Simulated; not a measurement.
CsCl-type CsAu, treated with dielectric-dependent PBEsol hybrid (PAW).

Numerical settings: plane-wave cutoff 460 eV, 6×6×6 k mesh, Fermi–Dirac smearing 0.01 eV, scalar-relativistic PAW data made under PBE.

Cell (relaxed with PBEsol):

```cif
data_AuCs
_chemical_formula_sum 'Cs1 Au1'
_space_group_name_H-M_alt 'P 1'
_space_group_IT_number 1
_cell_length_a 4.16124
_cell_length_b 4.16124
_cell_length_c 4.16124
_cell_angle_alpha 90.000
_cell_angle_beta 90.000
_cell_angle_gamma 90.000
loop_
_space_group_symop_operation_xyz
  'x, y, z'
loop_
_atom_site_label
_atom_site_type_symbol
_atom_site_fract_x
_atom_site_fract_y
_atom_site_fract_z
_atom_site_occupancy
Cs1 Cs 0.00000 0.00000 0.00000 1
Au1 Au 0.50000 0.50000 0.50000 1
```

Task: Estimate the band gap, smallest direct gap on the k points sampled and direct gap at Γ that the calculation returns.

Result: 
* **band gap**: 1.27 eV (on the SCF k mesh)
* **smallest direct gap on the k points sampled**: 1.82 eV
* **direct gap at Γ**: 7.66 eV

Note: cell and atoms aren't relaxed at this level (pressure 0.4 GPa).

Spin–orbit coupling is not included; with these elements it can move the gap by several tenths of an eV or more.

The result took roughly 2.2 core-minutes.
